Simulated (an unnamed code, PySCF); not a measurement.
Species: C$_{7}$H$_{13}$, charge 0, multiplicity 2. It need not be the lowest isomer of its formula. SMILES: C(CC[CH]C)C=C
Geometry from a B3LYP-D3(BJ)/def2-TZVP (unnamed code) optimisation:
```
C
H 1 1.0932
H 1 1.0940 2 106.50
C 1 1.5330 2 109.37 3 118.22
H 4 1.0937 1 109.67 2 62.36
H 4 1.0966 5 106.72 1 -117.31
C 4 1.4963 5 109.73 6 -118.41
C 7 1.3269 4 125.29 5 -4.83
H 8 1.0825 7 121.76 4 -179.20
H 8 1.0845 9 116.82 7 179.83
H 7 1.0878 8 118.93 9 -0.36
C 1 1.5435 2 109.47 3 -118.04
H 12 1.0942 1 108.39 2 -64.38
H 12 1.0976 13 106.73 1 115.96
C 12 1.4873 13 110.21 14 119.12
H 15 1.0837 12 118.62 13 31.43
C 15 1.4860 16 118.58 12 -166.42
H 17 1.0916 15 111.93 16 -32.13
H 17 1.0948 18 108.24 15 123.09
H 17 1.1014 18 106.54 19 113.87
```
Charge 0, spin multiplicity 2.


Quantity: enthalpy of formation at 298 K (from the atomisation energy, B3LYP-D3(BJ)/def2-TZVP harmonic zero-point and thermal terms from PySCF, and the atoms' enthalpies of formation in the G2/97 table; no spin-orbit terms, and no core term in the frozen-core levels), in kcal/mol. Valence correlation only, unless marked. Open shells are spin-unrestricted. No spin-orbit coupling. Non-relativistic. The coupled-cluster limit lacks core correlation, which all-electron functionals hold. CBS marks a two-point X^-3 extrapolation of the correlation energy; Hartree-Fock from the larger set. [CCSD(T)-MP2]/basis is that difference in the basis named.

```tsv
level	program	enthalpy of formation at 298 K (kcal/mol)	minus last row
HF/6-31G	unnamed code	550.6	515.7
PBE0/6-31G*	unnamed code	16.6	-18.3
PBE0-D4/def2-TZVPD	unnamed code + dftd4	14.9	-20.0
BHLYP/def2-TZVPD	unnamed code	83.2	48.3
r2SCANh/def2-TZVPD	unnamed code	35.4	0.5
r2SCAN0/def2-TZVPD	unnamed code	45.5	10.6
HSE06-D4/def2-TZVPD	unnamed code + dftd4	13.7	-21.2
CAM-B3LYP/def2-TZVPD	unnamed code	31.6	-3.3
B2GP-PLYP/def2-TZVPD	unnamed code	59.4	24.5
PBE-QIDH/def2-TZVPD	unnamed code	39.2	4.3
RPA@PBE/cc-pVTZ	unnamed code	155.4	120.5
MP2/6-31G*	unnamed code	173.9	139.0
RI-MP2/cc-pVTZ	unnamed code	58.4	23.5
SCS-MP2/6-31G	unnamed code	271.2	236.3
CCSD/6-31G	unnamed code	277.2	242.3
CCSD/6-31G*	unnamed code	203.0	168.1
CCSD/cc-pVTZ	unnamed code	99.8	64.9
CCSD(T)/6-31G*	unnamed code	187.7	152.8
CCSD(T)/cc-pVTZ	unnamed code	76.4	41.5
RI-MP2/CBS(cc-pVTZ,cc-pVQZ)+[CCSD(T)-MP2]/cc-pVDZ	unnamed code	34.2	-0.7
RI-MP2/CBS(cc-pVTZ,cc-pVQZ)+[CCSD(T)-MP2]/cc-pVTZ	unnamed code	34.9	0.0
```
